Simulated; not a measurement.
TePb (rock salt, space group No. 225), DFT-r²SCAN with PAW potentials, all energies at zero smearing, with the estimated change up to a 700 eV cutoff added, with one set of potentials and settings (totals compare only within such a set). Cell of 2 atoms (1 Te, 1 Pb): -18916.688 eV.

```tsv
element	reference phase	E (eV/atom)
Te	P3_121, 3 atoms in the cell	-6994.8235
Pb	Fm-3m, 1 atoms in the cell	-11920.8594
```

Formation energy per atom, worked out: (-18916.688 − 1×(-6994.8235) − 1×(-11920.8594))/2 = -0.503 eV/atom (-48 kJ per mol of atoms), at 0 K, without zero-point energy or fitted corrections.

Measured, for comparison: ΔH_f (eV/atom) -0.37 [room temperature; 298 K; as given in CRC Handbook of Chemistry and Physics, Standard Thermodynamic Properties of Chemical Substances] against -0.50. The calculation is for a static lattice.

The r²SCAN relaxation kept the symmetry of its start. The references are the lowest solids computed at this level, not always the standard phases. Spin–orbit coupling is left out wherever it is not named.

Potentials: the later of the program's two PAW sets.
